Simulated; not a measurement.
One start relaxed at several levels (unnamed code in def2-TZVP; correlated levels with the program's default frozen cores; the program runs unrestricted): HN, multiplicity 5.

```xyz
2

N      0.5021     0.0106    -0.0207
H     -0.5021    -0.0106     0.0207
```
Charge 0, spin multiplicity 5.

CCSD(T) started from a stationary point reached with PBE0/def2-TZVP. Bonds are judged by distance (1.2 times the sum of covalent radii, 1.32 for bridging hydrogen, 1.5 where pieces are held stiffly; atoms across a flat four-ring of two O, N, S or halogen bridges, and doubly bridged s-block atoms, are not joined).

The multiplicity alone is fixed; the levels may sit in different spatial states.

| level | first stationary point | lowering from it (kcal/mol) | final structure | point group | lowest mode (cm⁻¹) | rough cost (core-s, shared machine) |
|---|---|---|---|---|---|---|
| PBE | shallow minimum of a very loose contact (lowest mode 54 cm⁻¹) | 0.0 | separated N + H (closest contact N···H 4.0 Å) | C∞v | 54 | 5 |
| r2SCAN | shallow minimum of a very loose contact (lowest mode 43 cm⁻¹) | 0.0 | separated N + H (closest contact N···H 4.0 Å) | C∞v | 43 | 8 |
| B3LYP (VWN5) | shallow minimum of a very loose contact (lowest mode 12 cm⁻¹) | 0.0 | separated N + H (closest contact N···H 5.5 Å) | C∞v | 12 | 5 |
| PBE0 | shallow minimum of a very loose contact (lowest mode 36 cm⁻¹) | 0.0 | separated N + H (closest contact N···H 4.1 Å) | C∞v | 36 | 5 |
| CCSD(T) | shallow minimum of a very loose contact (lowest mode 44 cm⁻¹) | 0.0 | separated N + H (closest contact N···H 4.1 Å) | C∞v | 44 | 10 (from a pre-relaxed start) |

Which piece holds the spin is not read from the run. Distances between the pieces and their soft modes are only loosely converged.
PBE: At this level the state lies 87.6 kcal/mol above the end found at multiplicity 3.
PBE, r2SCAN, B3LYP (VWN5), PBE0: At the end point <S²> = 6.00.
r2SCAN: At this level the state lies 83.4 kcal/mol above the end found at multiplicity 3.
B3LYP (VWN5): At this level the state lies 86.7 kcal/mol above the end found at multiplicity 3.
PBE0: At this level the state lies 84.3 kcal/mol above the end found at multiplicity 3.
CCSD(T): At this level the state lies 77.3 kcal/mol above the end found at multiplicity 3.
CCSD(T): At the end point <S²> of the reference = 6.01.
